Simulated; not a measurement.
Job for the program: R-CCSD(T)/aug-cc-pV(D+d)Z on H2O (SMILES O). Files ending in .json are basis or fitting sets from the Basis Set Exchange.

Input:
```yaml
crystal:
  periodic: [false, false, false]
  atoms:
    - {symbol: O, position_ang: [-0.01867044, 0.10951653, 4.34010652]}
    - {symbol: H, position_ang: [0.75050693, 0.51458459, 4.75543896]}
    - {symbol: H, position_ang: [-0.78630021, 0.50547063, 4.76685954]}
basis:
  gaussian:
    orbitals: aug-cc-pV_D+d_Z.json
magnetization: {spin_polarized: false}
correlation: {method: ccsd_t, electrons: outside_noble_gas}
scf: {lower_state_search: off}
```

**Question.** Predict the final total energy.

**Answer.** -76.2738 hartree (reference determinant -76.0410, T1 diagnostic 0.012).
